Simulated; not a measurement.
Input file:

```yaml
crystal:
  periodic: [false, false, false]
  atoms:
    - {symbol: Al, position_ang: [0.000000, 0.000000, 0.407013]}
    - {symbol: Li, position_ang: [0.000000, 0.000000, -1.976987]}
    - {symbol: H, position_ang: [0.000000, 1.307862, 1.359422]}
    - {symbol: H, position_ang: [0.000000, -1.307862, 1.359422]}
basis:
  gaussian: {orbitals: pcseg-2}
correlation: {active_space: {ras: {orbitals: [3, 0, 68], electrons: 6, max_holes: 2, max_particles: 2}, fixed_orbitals: true}}
output: {forces: true}
```

```sh
$ dft run in.yaml --threads 1 --pin off --events-out ev --progress --plain --max-ram 2393MiB
```

Output:

```
536 factors; integrals over basis functions are off by at most 1.5e-3 eV
mean field evaluation 1: about -6815.5602 eV, gradient 9.0e0 eV
mean field evaluation 2: about -6815.5646 eV, gradient 9.0e0 eV
mean field evaluation 4: about -6816.0773 eV, gradient 4.8e-1 eV
mean field evaluation 8: about -6816.0788 eV, gradient 4.3e-4 eV
mean field -6816.07879888 eV, -250.4862757546 hartree, gradient 2.4e-6 eV, S^2 0.000000; 0 other end points of the search recorded, 0 dependent functions left out
reference -6816.07879888 eV, -250.4862757546 hartree; 9, 9 occupied and 68, 68 virtual orbitals, 536 factors
Error: with vectors over 15679 determinants and the model space of their search the run needs 2.52 GiB of the host's memory, and 2.33 GiB are given
refused for memory
```

The run gave no result to rely on (out of memory).

Ran on 1 thread of AMD EPYC 9B14, shared host: 0.45 s wall, 0.18 GiB peak host memory.
